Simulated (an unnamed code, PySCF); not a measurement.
Species: acetic acid, C₂H₄O₂, net charge 0, singlet state. 
Coordinates optimised at B3LYP-D3(BJ)/def2-TZVP (unnamed code):
SMILES: CC(=O)O
```xyz
8

C     -0.0002     0.1555     0.0020
O      0.1796     1.3444     0.0215
O     -1.2408    -0.3915    -0.0081
H     -1.8728     0.3444     0.0037
C      1.0672    -0.8999    -0.0128
H      2.0452    -0.4283    -0.0186
H      0.9651    -1.5397     0.8649
H      0.9497    -1.5333    -0.8929
```
Charge 0, spin multiplicity 1.

Total electronic energies in hartree. Cores are frozen in the correlated levels unless marked. Spin-orbit coupling is left out. No relativistic terms. Basis-set limits of correlation are two-point, X^-3; Hartree-Fock from the larger set. [CCSD(T)-MP2]/basis is that difference in the basis named.

| level | program | energy (Eh) |
|---|---|---|
| RI-HF/aug-cc-pVTZ | unnamed code | -227.90582 |
| PBE0-D3(BJ)/def2-TZVP | unnamed code + dftd3 | -228.93437 |
| PBE0/def2-QZVPP | unnamed code | -228.94579 |
| TPSSh-D3(BJ)/def2-TZVPD | PySCF + dftd3 | -229.19343 |
| r2SCANh-D4/def2-TZVPD | unnamed code + dftd4 | -229.05390 |
| LC-wPBE-D3(BJ)/def2-TZVPD | unnamed code + dftd3 | -229.05222 |
| B2GP-PLYP-D3(BJ)/def2-TZVPD | unnamed code + dftd3 | -228.97729 |
| B2GP-PLYP/def2-TZVPD | unnamed code | -228.97514 |
| RI-MP2/CBS(aug-cc-pVTZ,aug-cc-pVQZ) | unnamed code | -228.8242 |
| SCS-MP2/6-31G | unnamed code | -228.11750 |
| CCSD/cc-pVTZ | unnamed code | -228.71893 |
| CCSD(T)/STO-3G | unnamed code | -225.05468 |
| CCSD(T)/cc-pVDZ | unnamed code | -228.51669 |
| CCSD(T)/cc-pVDZ | PySCF | -228.51669 |
| RI-MP2/CBS(aug-cc-pVTZ,aug-cc-pVQZ)+[CCSD(T)-MP2]/aug-cc-pVTZ | unnamed code | -228.8732 |

Totals of different functionals don't rank their quality; only differences between species are comparable.
